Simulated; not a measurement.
Molecular dynamics of BFH$_{3}$Si

input.yaml

```yaml
crystal:
  periodic: [false, false, false]
  atoms:
    - { symbol: F, position_ang: [0.116095, -2.302174, 0.233411] }
    - { symbol: B, position_ang: [0.287765, -1.034146, 0.53934] }
    - { symbol: Si, position_ang: [-0.41501, 0.641719, 0.070033] }
    - { symbol: H, position_ang: [-1.338497, 1.122072, -1.040346] }
    - { symbol: H, position_ang: [0.974843, -0.214714, -0.430737] }
    - { symbol: H, position_ang: [0.374804, 1.787233, 0.628308] }
magnetization:
  spin_polarized: true
  initial_magnetization: 1
basis:
  gaussian: { orbitals: def2-SVP }
hamiltonian:
  xc: lda
md:
  timestep: 0.5
  n_steps: 200
  ensemble: nve
  temperature: 100.0
  initial_velocities: maxwell_boltzmann
  seed: 8419
```

Run as:

```bash
$ dft run input.yaml --threads 1 --pin off --max-ram 2048MiB --backend cpu --events-out ev --progress --plain --runs-dir out
```

It starts at the highest image of a converged band, a first-order saddle point between two minima.

Output, in part (one step line in 3, the closing report, with atoms numbered from 0):

```
md step     0: t =     0.00 fs  T =   100.0 K  F+E_penalty+E_count = -11255.32131713 eV  E_kin = 0.051704 eV  conserved = -11255.26961313 eV  (39 SCF iters)
md step     3: t =     1.50 fs  T =    82.3 K  F+E_penalty+E_count = -11255.31210153 eV  E_kin = 0.042559 eV  conserved = -11255.26954271 eV  (31 SCF iters)
md step     6: t =     3.00 fs  T =    50.5 K  F+E_penalty+E_count = -11255.29549166 eV  E_kin = 0.026091 eV  conserved = -11255.26940106 eV  (24 SCF iters)
md step     9: t =     4.50 fs  T =    39.0 K  F+E_penalty+E_count = -11255.28952217 eV  E_kin = 0.020144 eV  conserved = -11255.26937854 eV  (24 SCF iters)
md step    12: t =     6.00 fs  T =    53.7 K  F+E_penalty+E_count = -11255.29723542 eV  E_kin = 0.027745 eV  conserved = -11255.26949064 eV  (25 SCF iters)
md step    15: t =     7.50 fs  T =    67.8 K  F+E_penalty+E_count = -11255.30463930 eV  E_kin = 0.035076 eV  conserved = -11255.26956332 eV  (25 SCF iters)
md step    18: t =     9.00 fs  T =    62.5 K  F+E_penalty+E_count = -11255.30184623 eV  E_kin = 0.032327 eV  conserved = -11255.26951966 eV  (25 SCF iters)
md step    21: t =    10.50 fs  T =    47.1 K  F+E_penalty+E_count = -11255.29377879 eV  E_kin = 0.024343 eV  conserved = -11255.26943549 eV  (24 SCF iters)
md step    24: t =    12.00 fs  T =    42.3 K  F+E_penalty+E_count = -11255.29128501 eV  E_kin = 0.021884 eV  conserved = -11255.26940113 eV  (24 SCF iters)
md step    27: t =    13.50 fs  T =    57.0 K  F+E_penalty+E_count = -11255.29893006 eV  E_kin = 0.029485 eV  conserved = -11255.26944457 eV  (25 SCF iters)
md step    30: t =    15.00 fs  T =    80.2 K  F+E_penalty+E_count = -11255.31098209 eV  E_kin = 0.041460 eV  conserved = -11255.26952243 eV  (40 SCF iters)
md step    33: t =    16.50 fs  T =    92.5 K  F+E_penalty+E_count = -11255.31739360 eV  E_kin = 0.047845 eV  conserved = -11255.26954839 eV  (30 SCF iters)
md step    36: t =    18.00 fs  T =    89.0 K  F+E_penalty+E_count = -11255.31548240 eV  E_kin = 0.046011 eV  conserved = -11255.26947121 eV  (29 SCF iters)
md step    39: t =    19.50 fs  T =    89.4 K  F+E_penalty+E_count = -11255.31558980 eV  E_kin = 0.046214 eV  conserved = -11255.26937557 eV  (25 SCF iters)
md step    42: t =    21.00 fs  T =   116.9 K  F+E_penalty+E_count = -11255.32982727 eV  E_kin = 0.060434 eV  conserved = -11255.26939313 eV  (31 SCF iters)
md step    45: t =    22.50 fs  T =   167.7 K  F+E_penalty+E_count = -11255.35619580 eV  E_kin = 0.086713 eV  conserved = -11255.26948247 eV  (30 SCF iters)
md step    48: t =    24.00 fs  T =   221.0 K  F+E_penalty+E_count = -11255.38375534 eV  E_kin = 0.114263 eV  conserved = -11255.26949198 eV  (30 SCF iters)
md step    51: t =    25.50 fs  T =   274.6 K  F+E_penalty+E_count = -11255.41136746 eV  E_kin = 0.141971 eV  conserved = -11255.26939622 eV  (30 SCF iters)
md step    54: t =    27.00 fs  T =   352.7 K  F+E_penalty+E_count = -11255.45167026 eV  E_kin = 0.182376 eV  conserved = -11255.26929378 eV  (30 SCF iters)
md step    57: t =    28.50 fs  T =   483.5 K  F+E_penalty+E_count = -11255.51924121 eV  E_kin = 0.249973 eV  conserved = -11255.26926781 eV  (30 SCF iters)
md step    60: t =    30.00 fs  T =   676.8 K  F+E_penalty+E_count = -11255.61929625 eV  E_kin = 0.349954 eV  conserved = -11255.26934243 eV  (29 SCF iters)
md step    63: t =    31.50 fs  T =   918.3 K  F+E_penalty+E_count = -11255.74430025 eV  E_kin = 0.474807 eV  conserved = -11255.26949365 eV  (28 SCF iters)
md step    66: t =    33.00 fs  T =  1176.3 K  F+E_penalty+E_count = -11255.87784553 eV  E_kin = 0.608191 eV  conserved = -11255.26965485 eV  (28 SCF iters)
md step    69: t =    34.50 fs  T =  1419.5 K  F+E_penalty+E_count = -11256.00366956 eV  E_kin = 0.733913 eV  conserved = -11255.26975699 eV  (27 SCF iters)
md step    72: t =    36.00 fs  T =  1631.5 K  F+E_penalty+E_count = -11256.11335754 eV  E_kin = 0.843525 eV  conserved = -11255.26983227 eV  (29 SCF iters)
md step    75: t =    37.50 fs  T =  1801.2 K  F+E_penalty+E_count = -11256.20126719 eV  E_kin = 0.931286 eV  conserved = -11255.26998086 eV  (28 SCF iters)
md step    78: t =    39.00 fs  T =  1901.3 K  F+E_penalty+E_count = -11256.25319559 eV  E_kin = 0.983065 eV  conserved = -11255.27013052 eV  (27 SCF iters)
md step    81: t =    40.50 fs  T =  1904.9 K  F+E_penalty+E_count = -11256.25505155 eV  E_kin = 0.984931 eV  conserved = -11255.27012008 eV  (28 SCF iters)
md step    84: t =    42.00 fs  T =  1820.5 K  F+E_penalty+E_count = -11256.21124401 eV  E_kin = 0.941268 eV  conserved = -11255.26997613 eV  (29 SCF iters)
md step    87: t =    43.50 fs  T =  1686.0 K  F+E_penalty+E_count = -11256.14155947 eV  E_kin = 0.871722 eV  conserved = -11255.26983717 eV  (28 SCF iters)
md step    90: t =    45.00 fs  T =  1535.5 K  F+E_penalty+E_count = -11256.06370821 eV  E_kin = 0.793934 eV  conserved = -11255.26977388 eV  (28 SCF iters)
md step    93: t =    46.50 fs  T =  1381.5 K  F+E_penalty+E_count = -11255.98405795 eV  E_kin = 0.714300 eV  conserved = -11255.26975809 eV  (28 SCF iters)
md step    96: t =    48.00 fs  T =  1222.4 K  F+E_penalty+E_count = -11255.90173826 eV  E_kin = 0.632016 eV  conserved = -11255.26972197 eV  (27 SCF iters)
md step    99: t =    49.50 fs  T =  1062.8 K  F+E_penalty+E_count = -11255.81909779 eV  E_kin = 0.549487 eV  conserved = -11255.26961097 eV  (30 SCF iters)
md step   102: t =    51.00 fs  T =   927.4 K  F+E_penalty+E_count = -11255.74897168 eV  E_kin = 0.479498 eV  conserved = -11255.26947339 eV  (30 SCF iters)
md step   105: t =    52.50 fs  T =   847.7 K  F+E_penalty+E_count = -11255.70773920 eV  E_kin = 0.438283 eV  conserved = -11255.26945648 eV  (30 SCF iters)
md step   108: t =    54.00 fs  T =   827.1 K  F+E_penalty+E_count = -11255.69720175 eV  E_kin = 0.427637 eV  conserved = -11255.26956494 eV  (30 SCF iters)
md step   111: t =    55.50 fs  T =   841.1 K  F+E_penalty+E_count = -11255.70448157 eV  E_kin = 0.434876 eV  conserved = -11255.26960581 eV  (30 SCF iters)
md step   114: t =    57.00 fs  T =   880.2 K  F+E_penalty+E_count = -11255.72459654 eV  E_kin = 0.455083 eV  conserved = -11255.26951320 eV  (30 SCF iters)
md step   117: t =    58.50 fs  T =   966.9 K  F+E_penalty+E_count = -11255.76930557 eV  E_kin = 0.499903 eV  conserved = -11255.26940254 eV  (30 SCF iters)
md step   120: t =    60.00 fs  T =  1128.5 K  F+E_penalty+E_count = -11255.85284958 eV  E_kin = 0.583454 eV  conserved = -11255.26939534 eV  (30 SCF iters)
md step   123: t =    61.50 fs  T =  1365.3 K  F+E_penalty+E_count = -11255.97547418 eV  E_kin = 0.705928 eV  conserved = -11255.26954598 eV  (29 SCF iters)
md step   126: t =    63.00 fs  T =  1637.4 K  F+E_penalty+E_count = -11256.11641987 eV  E_kin = 0.846581 eV  conserved = -11255.26983850 eV  (29 SCF iters)
md step   129: t =    64.50 fs  T =  1873.6 K  F+E_penalty+E_count = -11256.23885127 eV  E_kin = 0.968717 eV  conserved = -11255.27013403 eV  (28 SCF iters)
md step   132: t =    66.00 fs  T =  2010.6 K  F+E_penalty+E_count = -11256.30981133 eV  E_kin = 1.039564 eV  conserved = -11255.27024690 eV  (29 SCF iters)
md step   135: t =    67.50 fs  T =  2033.3 K  F+E_penalty+E_count = -11256.32149932 eV  E_kin = 1.051284 eV  conserved = -11255.27021550 eV  (29 SCF iters)
md step   138: t =    69.00 fs  T =  1959.3 K  F+E_penalty+E_count = -11256.28327169 eV  E_kin = 1.013034 eV  conserved = -11255.27023809 eV  (26 SCF iters)
md step   141: t =    70.50 fs  T =  1793.0 K  F+E_penalty+E_count = -11256.19729612 eV  E_kin = 0.927031 eV  conserved = -11255.27026475 eV  (29 SCF iters)
md step   144: t =    72.00 fs  T =  1534.1 K  F+E_penalty+E_count = -11256.06335326 eV  E_kin = 0.793215 eV  conserved = -11255.27013872 eV  (29 SCF iters)
md step   147: t =    73.50 fs  T =  1215.9 K  F+E_penalty+E_count = -11255.89852916 eV  E_kin = 0.628666 eV  conserved = -11255.26986318 eV  (29 SCF iters)
md step   150: t =    75.00 fs  T =   913.0 K  F+E_penalty+E_count = -11255.74151367 eV  E_kin = 0.472071 eV  conserved = -11255.26944257 eV  (29 SCF iters)
md step   153: t =    76.50 fs  T =   741.1 K  F+E_penalty+E_count = -11255.65217924 eV  E_kin = 0.383179 eV  conserved = -11255.26899977 eV  (29 SCF iters)
md step   156: t =    78.00 fs  T =   807.4 K  F+E_penalty+E_count = -11255.68664164 eV  E_kin = 0.417476 eV  conserved = -11255.26916524 eV  (27 SCF iters)
md step   159: t =    79.50 fs  T =  1061.8 K  F+E_penalty+E_count = -11255.81903334 eV  E_kin = 0.548981 eV  conserved = -11255.27005246 eV  (28 SCF iters)
md step   162: t =    81.00 fs  T =  1291.5 K  F+E_penalty+E_count = -11255.93829604 eV  E_kin = 0.667773 eV  conserved = -11255.27052339 eV  (28 SCF iters)
md step   165: t =    82.50 fs  T =  1379.8 K  F+E_penalty+E_count = -11255.98357491 eV  E_kin = 0.713404 eV  conserved = -11255.27017075 eV  (28 SCF iters)
md step   168: t =    84.00 fs  T =  1406.0 K  F+E_penalty+E_count = -11255.99671266 eV  E_kin = 0.726966 eV  conserved = -11255.26974620 eV  (28 SCF iters)
md step   171: t =    85.50 fs  T =  1475.2 K  F+E_penalty+E_count = -11256.03249511 eV  E_kin = 0.762729 eV  conserved = -11255.26976648 eV  (26 SCF iters)
md step   174: t =    87.00 fs  T =  1583.5 K  F+E_penalty+E_count = -11256.08882578 eV  E_kin = 0.818755 eV  conserved = -11255.27007098 eV  (28 SCF iters)
md step   177: t =    88.50 fs  T =  1647.9 K  F+E_penalty+E_count = -11256.12231708 eV  E_kin = 0.852025 eV  conserved = -11255.27029170 eV  (28 SCF iters)
md step   180: t =    90.00 fs  T =  1604.4 K  F+E_penalty+E_count = -11256.09958655 eV  E_kin = 0.829547 eV  conserved = -11255.27003950 eV  (29 SCF iters)
md step   183: t =    91.50 fs  T =  1501.4 K  F+E_penalty+E_count = -11256.04580061 eV  E_kin = 0.776276 eV  conserved = -11255.26952457 eV  (29 SCF iters)
md step   186: t =    93.00 fs  T =  1439.1 K  F+E_penalty+E_count = -11256.01376668 eV  E_kin = 0.744048 eV  conserved = -11255.26971853 eV  (30 SCF iters)
md step   189: t =    94.50 fs  T =  1378.4 K  F+E_penalty+E_count = -11255.98287033 eV  E_kin = 0.712663 eV  conserved = -11255.27020715 eV  (28 SCF iters)
md step   192: t =    96.00 fs  T =  1221.8 K  F+E_penalty+E_count = -11255.90178603 eV  E_kin = 0.631702 eV  conserved = -11255.27008391 eV  (28 SCF iters)
md step   195: t =    97.50 fs  T =  1005.2 K  F+E_penalty+E_count = -11255.78932509 eV  E_kin = 0.519737 eV  conserved = -11255.26958790 eV  (29 SCF iters)
md step   198: t =    99.00 fs  T =   854.6 K  F+E_penalty+E_count = -11255.71117539 eV  E_kin = 0.441852 eV  conserved = -11255.26932379 eV  (29 SCF iters)
md step   200: t =   100.00 fs  T =   828.7 K  F+E_penalty+E_count = -11255.69794604 eV  E_kin = 0.428478 eV  conserved = -11255.26946821 eV  (27 SCF iters)
Total energy: -11255.69797444 eV, -413.6392711744 hartree
Atom 0 at    -0.121200    -2.038442     0.229074 Å, force     1.801218     0.581492    -0.239414 eV/Å
Atom 1 at     0.799059    -0.981728     0.365247 Å, force    -2.272216    -1.595037     2.233613 eV/Å
Atom 2 at    -0.438886     0.494057     0.072239 Å, force     1.165405     1.225312    -0.031375 eV/Å
Atom 3 at    -1.813787     0.438354    -0.426581 Å, force    -0.648576    -0.491289    -0.314693 eV/Å
Atom 4 at     1.590665    -1.127201     1.393119 Å, force    -0.212570     0.258814    -1.716477 eV/Å
Atom 5 at    -0.111275     1.964761     0.077976 Å, force     0.166738     0.020709     0.068347 eV/Å
Dipole moment:    -0.010630     0.193181    -0.062481 e Å
```

The run went to its last step. The conserved energy stayed within 0.16 meV per atom of its start (net change 0.024 meV per atom), so the integration is sound. The kinetic energy rose, since the run started high on the potential surface and went downhill. A run of 0.1 ps of so small a system gives no equilibrium averages.

Between its relaxed ends the band would form B2–H5 and break Si3–H5. These pairs go: B2–H5 1.44 → 1.31 Å, Si3–H5 1.71 → 2.91 Å. In the last frame they stand as after the step (other bonds may differ from the relaxed reactants and products). It ends as one piece, BFH3Si. Pairs count as bonded within 1.25 times the sum of covalent radii (0.12 Å more for H–H).

Last frame:

```xyz
6
Properties=species:S:1:pos:R:3
F -0.121 -2.038 0.229
B 0.799 -0.982 0.365
Si -0.439 0.494 0.072
H -1.814 0.438 -0.427
H 1.591 -1.127 1.393
H -0.111 1.965 0.078
```

Time of the run: 5.3 min on 1 thread of AMD EPYC (Zen 3), with other jobs on the host, peak memory 0.12 GiB.
